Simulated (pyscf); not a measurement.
7 gas-phase steps of one pattern: 1,1-elimination on the singlet surface, Cl–Ga + Ga–H or Cl–In + H–In or F–Ga + Ga–H or F–In + H–In broken and Cl–H or F–H formed. Structures and frequencies: ωB97X-D3(BJ)/def2-SVP in PySCF. Correlated levels are frozen-core, on RHF or UHF. ΔMP2 is the change of the MP2 total energy from the triple- to the quadruple-zeta basis. Electronic energies in kJ/mol, from the reactant's lowest minimum found; ΔE‡ and ΔE at CCSD(T)/def2-TZVPP + ΔMP2(QZVPP). Rows were drawn at random from the steps of this pattern with a verified saddle, stable references and no exit in the data more than 5 kcal/mol lower.

| row | step | ΔE | ΔE‡ |
|---|---|---|---|
| 1 | HO–InH–Cl -> HO–In [singlet] + HCl | +52.1 | 182.5 |
| 2 | F–GaH–F → F–Ga [singlet] + HF | +66.7 | 231.9 |
| 3 | F–InH₂ -> InH [singlet] + HF | +66.9 | ? |
| 4 | F–GaH–Cl -> F–Ga [singlet] + HCl | +98.1 | 234.6 |
| 5 | Cl–GaH–Cl -> HCl + Cl–Ga [singlet] | +108.3 | 231.8 |
| 6 | F–GaH₂ → GaH [singlet] + HF | +166.8 | 253.0 |
| 7 | Cl–GaH₂ → HCl + GaH [singlet] | +198.7 | 243.8 |

**Question.** Fit ΔE‡ = a + b·ΔE to the other rows and predict row 3.

**Answer.** Over the 6 complete rows the means are +115.1 (ΔE) and 229.6 (ΔE‡); least squares gives b = 0.32 and a = 192.8 kJ/mol, with residuals of 15.1 kJ/mol (root mean square; largest 27.0, row 1). For row 3: 192.8 + 0.32 × (+66.9) = 214.2 kJ/mol. The computed barrier is 184.3 kJ/mol, 29.9 under the line. The scatter is large against the spread of the barriers, so the line says little here. Each barrier is that of the saddle found. The CCSD(T) − MP2 part came from the unnamed code, without density fitting, on the same reference. The frozen core leaves the outer d or s,p core shells of the metals and heavy elements correlated in the MP2 and CC values, and def2-TZVPP describes them poorly, which can shift differences by a few kcal/mol. Elements up to Kr have no core potential and no relativistic terms here. Elements past Kr carry the def2 core potentials, without spin-orbit coupling.
